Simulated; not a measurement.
Input file:

```yaml
crystal:
  periodic: [false, false, false]
  atoms:
    - {symbol: Ga, position_ang: [0.000000, 0.000000, 0.000000]}
    - {symbol: As, position_ang: [0.000000, 0.000000, 3.125000]}
basis:
  gaussian: {orbitals: def2-SVP}
total_charge: 1
magnetization: {spin_polarized: false, initial_magnetization: 1}
correlation: {method: ccsd, electrons: outside_noble_gas}
output: {forces: true}
```

```sh
$ dft run in.yaml --threads 1 --pin off --events-out ev --progress --plain --max-ram 2393MiB
```

Output:

```
632 factors; integrals over basis functions are off by at most 6.5e-4 eV
mean field evaluation 1: about -113105.1742 eV, gradient 1.5e1 eV
mean field evaluation 2: about -113105.1779 eV, gradient 1.5e1 eV
mean field evaluation 4: about -113106.5408 eV, gradient 2.3e0 eV
mean field evaluation 8: about -113106.5996 eV, gradient 2.7e-1 eV
mean field evaluation 16: about -113106.6001 eV, gradient 4.0e-3 eV
mean field evaluation 32: about -113106.5373 eV, gradient 2.3e0 eV
mean field evaluation 64: about -113106.6349 eV, gradient 3.5e-1 eV
mean field evaluation 96: about -113105.8864 eV, gradient 8.9e0 eV
mean field evaluation 128: about -113107.0184 eV, gradient 1.6e-6 eV
mean field evaluation 160: about -113107.0184 eV, gradient 2.5e-5 eV
...
mean field -113107.59982746 eV, -4156.6276265744 hartree, gradient 8.5e-7 eV, S^2 0.750000; 19 other end points of the search recorded, 0 dependent functions left out
...
mean field evaluation 1056: about -113105.9179 eV, gradient 5.4e0 eV
mean field evaluation 1088: about -113104.2832 eV, gradient 7.8e0 eV
mean field evaluation 1120: about -113108.6686 eV, gradient 1.1e-1 eV
mean field evaluation 1152: about -113107.5294 eV, gradient 5.3e-1 eV
mean field evaluation 1184: about -113107.5998 eV, gradient 3.1e-4 eV
determinant -113107.59982746 eV, -4156.6276265744 hartree, with singles and doubles -113111.09636353 eV, -4156.7561219047 hartree
determinant -113107.01843655 eV, -4156.6062608525 hartree, with singles and doubles -113110.57953464 eV, -4156.7371287935 hartree
determinant -113106.60006804 eV, -4156.5908860935 hartree, with singles and doubles -113110.22160535 eV, -4156.7239751346 hartree
determinant -113099.64352801 eV, -4156.3352379626 hartree, with singles and doubles -113104.55460320 eV, -4156.5157166470 hartree
determinant -113107.59982746 eV, -4156.6276265744 hartree, with singles and doubles -113111.08846957 eV, -4156.7558318074 hartree
determinant -113107.01843655 eV, -4156.6062608525 hartree, with singles and doubles -113110.61219319 eV, -4156.7383289729 hartree
unrestricted determinant -113108.67664276 eV, -4156.6671988069 hartree, S^2 1.8146
28 core orbitals not correlated: weight in the atoms' cores, before any rotation towards them, 1.000 or more for the frozen orbitals, at most 0.000 for the correlated occupied ones
reference -113107.59982746 eV, -4156.6276265744 hartree; 4, 3 occupied and 32, 33 virtual orbitals, 632 factors
second order -2.53242682 eV of doubles, -0.06136039 eV of singles
cycle   1  -3.48864196 eV  change    1.5e-7 eV  update   2.9e-6
cycle   2  -3.48864153 eV  change    4.3e-7 eV  update   2.0e-6
cycle   3  -3.48864149 eV  change    3.8e-8 eV  update   9.7e-7
cycle   4  -3.48864152 eV  change   -3.0e-8 eV  update   4.6e-7
cycle   5  -3.48864158 eV  change   -6.2e-8 eV  update   2.1e-7
the calculation of the forces begins
Total energy: -113111.08846904 eV, -4156.7558317879 hartree
Atom 0 at     0.000000     0.000000     0.000000 Å, force    -0.000000    -0.000000     0.076526 eV/Å
Atom 1 at     0.000000     0.000000     3.125000 Å, force     0.000000     0.000000    -0.076526 eV/Å
Dipole moment:    -0.000000    -0.000000    -0.476083 e Å
```

Forces (eV/Å):
```
Ga   0.000  0.000  0.077
As   0.000  0.000 -0.077
```

Ran on 1 thread of Arm Neoverse V2, shared host: 28 s wall, 0.18 GiB peak host memory.
